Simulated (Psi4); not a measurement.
**[SiPH4]− (SMILES [SiH2-]P) at B3LYP/aug-cc-pVTZ (density fitting, sweep point 9)**

Aim: the vertical ionisation energy of [SiPH4]− at B3LYP/aug-cc-pVTZ (density fitting, sweep point 9), from 2 runs. 

Program for the calculation: Psi4 1.11.

### Step 1. The system as given

The species is [SiPH4]− (6 atoms), meant as a singlet with charge -1. SMILES: `[SiH2-]P`. The shape is that of a GFN2-xTB optimisation. This is one conformer, not always the lowest.

Bond lengths: Si1–P2 2.225 Å, Si1–H3 1.503 Å, Si1–H4 1.503 Å, P2–H5 1.375 Å, P2–H6 1.375 Å. Angles: Si1–P2–H5 94.0°, Si1–P2–H6 94.1°, P2–Si1–H3 96.4°, P2–Si1–H4 96.5°, H5–P2–H6 91.3°, H3–Si1–H4 96.7°.

### Step 2. A single-point energy at B3LYP/aug-cc-pVTZ (density fitting, sweep point 9)

input.dat

```
memory 1600 MB

molecule {
  -1 1
  Si     0.357650    -1.019850    -0.132620
  P     -0.355230     1.071380     0.132600
  H     -0.387090    -1.600590     1.036860
  H     -0.642080    -1.408110    -1.185860
  H      0.407400     1.565440    -0.899820
  H      0.619350     1.391730     1.048840
  symmetry c1
}

set globals {
  puream               true
  scf_type             df
  dft_radial_points    99
  dft_spherical_points 590
}

energy_value, wavefunction = energy('b3lyp/aug-cc-pVTZ', return_wfn=True)
```

Command:

```
$ psi4 input.dat output.dat -n 1
```

output.dat, shortened:

```text
[...]
  Running in c1 symmetry.
[...]
  Nuclear repulsion =   83.574544087149334
[...]
  Multiplicity = 1
[...]
  Nalpha       = 17
  Nbeta        = 17
[...]
    Number of basis functions: 192
[...]
   @DF-RKS iter   1:  -633.09742341835795   -1.90891e-01   3.04234e-03 DIIS/ADIIS
[...]
   @DF-RKS iter   9:  -633.31829561263953   -5.83827e-08   2.88950e-07 DIIS
[...]
    Orbital Energies [Eh]
    ---------------------
    Doubly Occupied:
       1A    -76.884645     2A    -65.896164     3A     -6.352568
       4A     -5.041850     5A     -4.515196     6A     -4.513181
       7A     -4.510455     8A     -3.401237     9A     -3.400230
      10A     -3.397603    11A     -0.466273    12A     -0.295832
      13A     -0.218351    14A     -0.131646    15A     -0.125415
      16A     -0.095082    17A      0.008595
[...]
  @DF-RKS Final Energy:  -633.31829561263953
   => Energetics <=
    Nuclear Repulsion Energy =             83.5745440871493344
    One-Electron Energy =               -1048.9825316090671095
    Two-Electron Energy =                 369.0515554565528191
    DFT Exchange-Correlation Energy =     -36.9618635472745183
    Empirical Dispersion Energy =           0.0000000000000000
    VV10 Nonlocal Energy =                  0.0000000000000000
    Total Energy =                       -633.3182956126395311
[...]
 Multipole Moments:
 ------------------------------------------------------------------------------------
     Multipole            Electronic (a.u.)      Nuclear  (a.u.)        Total (a.u.)
 ------------------------------------------------------------------------------------
 L = 1.  Multiply by 2.5417464519 to convert [e a0] to [Debye]
 Dipole X            :         -0.6884736            0.3776105           -0.3108631
 Dipole Y            :          2.3792204           -1.2645816            1.1146388
 Dipole Z            :          0.2771960           -0.1428416            0.1343544
 Magnitude           :                                                    1.1649492
[...]
```

Run time: 30 s. Hardware: 1 thread of Intel Xeon Platinum 8488C (Sapphire Rapids), shared host; peak memory 1.3 GiB.

### Step 3. Doublet neutral SiPH4 at the same level

input.in

```
memory 1600 MB

molecule {
  0 2
  Si     0.357650    -1.019850    -0.132620
  P     -0.355230     1.071380     0.132600
  H     -0.387090    -1.600590     1.036860
  H     -0.642080    -1.408110    -1.185860
  H      0.407400     1.565440    -0.899820
  H      0.619350     1.391730     1.048840
  symmetry c1
}

set {
  basis aug-cc-pVTZ
  reference uks
  puream true
  scf_type df
  dft_radial_points 99
  dft_spherical_points 590
  maxiter 150
}

result = energy('b3lyp')
print_variables()
```

Command:

```
$ psi4 input.in input.out -n 1
```

input.out, shortened:

```text
[...]
  Running in c1 symmetry.
[...]
  Nuclear repulsion =   83.574544087149334
[...]
  Multiplicity = 2
[...]
  Nalpha       = 17
  Nbeta        = 16
[...]
    Number of basis functions: 192
[...]
   @DF-UKS iter   1:  -633.14814091341395   -2.41609e-01   2.37390e-03 ADIIS/DIIS
[...]
   @DF-UKS iter   8:  -633.25527686200849   -2.38484e-07   6.62216e-07 DIIS
[...]
   @S^2 Observed:                7.543886829E-01
[...]
    Orbital Energies [Eh]
    ---------------------
    Alpha Occupied:
       1A    -77.086889     2A    -66.145040     3A     -6.554165
       4A     -5.289107     5A     -4.715682     6A     -4.715166
       7A     -4.713446     8A     -3.650632     9A     -3.646088
      10A     -3.645770    11A     -0.664694    12A     -0.515866
      13A     -0.407189    14A     -0.334907    15A     -0.331631
      16A     -0.305923    17A     -0.235030
    Alpha Virtual:
      18A     -0.019804    19A     -0.009727    20A     -0.000319
      21A      0.018365    22A      0.019627    23A      0.021757
      24A      0.027663    25A      0.032014    26A      0.043432
[...]
  @DF-UKS Final Energy:  -633.25527686200849
   => Energetics <=
    Nuclear Repulsion Energy =             83.5745440871493344
    One-Electron Energy =               -1041.8652330513066318
    Two-Electron Energy =                 361.8190261497130678
    DFT Exchange-Correlation Energy =     -36.7836140475642637
    Empirical Dispersion Energy =           0.0000000000000000
    VV10 Nonlocal Energy =                  0.0000000000000000
    Total Energy =                       -633.2552768620084862
[...]
 Multipole Moments:
 ------------------------------------------------------------------------------------
     Multipole            Electronic (a.u.)      Nuclear  (a.u.)        Total (a.u.)
 ------------------------------------------------------------------------------------
 L = 1.  Multiply by 2.5417464519 to convert [e a0] to [Debye]
 Dipole X            :         -0.0061902            0.3776105            0.3714203
 Dipole Y            :          1.3853552           -1.2645816            0.1207736
 Dipole Z            :          0.1114714           -0.1428416           -0.0313703
 Magnitude           :                                                    0.3918206
[...]
```

Wall time 42 s (1 thread of Intel Xeon Platinum 8488C (Sapphire Rapids), shared host); peak memory 1.3 GiB.

### Step 4. Summary of results

Level: B3LYP/aug-cc-pVTZ (density fitting, sweep point 9).

```
                                                               quantity          value
                                         singlet [SiPH4]−: total energy  -633.31830 Eh
                                          singlet [SiPH4]−: HOMO energy        0.23 eV
                                          singlet [SiPH4]−: LUMO energy        2.86 eV
singlet [SiPH4]−: HOMO–LUMO gap (to an unbound level, set by the basis)        2.62 eV
                                    doublet neutral SiPH4: total energy  -633.25528 Eh
                                   doublet neutral SiPH4: dipole moment         1.00 D
              doublet neutral SiPH4: HOMO energy (highest over α and β)       -6.40 eV
               doublet neutral SiPH4: LUMO energy (lowest over α and β)       -3.72 eV
                                            doublet neutral SiPH4: ⟨S²⟩          0.754
                    vertical detachment energy (to the doublet neutral)       1.715 eV
```

In words: Removing an electron at fixed nuclei costs 1.71 eV (40 kcal/mol). The negative HOMO energy of the first species, -0.23 eV, lies 1.95 eV below that difference. The HOMO (singlet [SiPH4]−) lies at positive energy, 0.23 eV; only total energies tell whether the electron is bound.
